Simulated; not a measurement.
Input file:

```yaml
crystal:
  periodic: [false, false, false]
  atoms:
    - {symbol: B, position_ang: [0.000000, 0.000000, 1.070100]}
    - {symbol: Ge, position_ang: [0.000000, 0.000000, -0.771300]}
    - {symbol: C, position_ang: [0.000000, 0.000000, -2.546700]}
    - {symbol: H, position_ang: [0.000000, 0.000000, 2.247900]}
basis:
  gaussian: {orbitals: def2-SVP}
magnetization: {spin_polarized: false}
correlation: {method: bccd_t, electrons: outside_noble_gas}
scf: {omitted_lower_state_checks: [cluster_reference]}
```

```sh
$ dft run in.yaml --threads 1 --pin off --events-out ev --progress --plain --max-ram 2393MiB
```

Output:

```
these checks for a lower state are left out or cut short: cluster_reference
657 factors; integrals over basis functions are off by at most 1.0e-3 eV
mean field evaluation 1: about -58170.3015 eV, gradient 3.0e1 eV
mean field evaluation 2: about -58170.3171 eV, gradient 3.0e1 eV
mean field evaluation 4: about -58173.9356 eV, gradient 4.9e0 eV
mean field evaluation 8: about -58174.2239 eV, gradient 1.9e-1 eV
mean field evaluation 16: about -58174.2245 eV, gradient 1.2e-3 eV
mean field evaluation 32: about -58151.0195 eV, gradient 3.3e1 eV
mean field evaluation 64: about -58174.3301 eV, gradient 8.7e-7 eV
mean field evaluation 96: about -58173.4070 eV, gradient 6.2e0 eV
mean field evaluation 128: about -58174.2245 eV, gradient 5.1e-5 eV
mean field -58174.33008517 eV, -2137.8671986530 hartree, gradient 3.4e-6 eV, S^2 0.000000; 7 other end points of the search recorded, 0 dependent functions left out; unrestricted orbitals would lower it
16 core orbitals not correlated: weight in the atoms' cores, before any rotation towards them, 0.997 or more for the frozen orbitals, at most 0.002 for the correlated occupied ones
reference -58174.33008517 eV, -2137.8671986530 hartree; 6, 6 occupied and 43, 43 virtual orbitals, 657 factors
second order -7.91752933 eV of doubles, -0.00000000 eV of singles
cycle   1  -7.98874284 eV  change   -7.1e-2 eV  update   2.4e-1
cycle   2  -8.69788919 eV  change   -7.1e-1 eV  update   9.7e-2
cycle   3  -8.89055212 eV  change   -1.9e-1 eV  update   9.1e-2
cycle   4  -8.92571769 eV  change   -3.5e-2 eV  update   6.1e-2
cycle   5  -8.83602685 eV  change    9.0e-2 eV  update   4.4e-2
cycle   6  -8.90420455 eV  change   -6.8e-2 eV  update   3.1e-2
cycle   7  -8.77912177 eV  change    1.3e-1 eV  update   2.0e-2
cycle   8  -8.84181976 eV  change   -6.3e-2 eV  update   1.2e-2
cycle   9  -8.78779329 eV  change    5.4e-2 eV  update   7.3e-3
cycle  10  -8.80411856 eV  change   -1.6e-2 eV  update   3.9e-3
cycle  11  -8.80049186 eV  change    3.6e-3 eV  update   1.8e-3
cycle  12  -8.79529542 eV  change    5.2e-3 eV  update   6.7e-4
cycle  13  -8.79604065 eV  change   -7.5e-4 eV  update   2.0e-4
cycle  14  -8.79586536 eV  change    1.8e-4 eV  update   1.3e-4
cycle  15  -8.79559810 eV  change    2.7e-4 eV  update   4.6e-5
cycle  16  -8.79562254 eV  change   -2.4e-5 eV  update   2.2e-5
cycle  17  -8.79562827 eV  change   -5.7e-6 eV  update   9.6e-6
perturbative correction -1.17281919 eV, -0.0431003103 hartree
WARN: the results are in doubt because among natural orbitals full CI differs from the method by -0.118 eV
Total energy: -58184.29853264 eV, -2138.2335323405 hartree
In doubt: among natural orbitals full CI differs from the method by -0.118 eV
Checks for a lower state left out: cluster_reference
```

Ran on 1 thread of Arm Neoverse V2, shared host: 3.1 s wall, 0.14 GiB peak host memory.
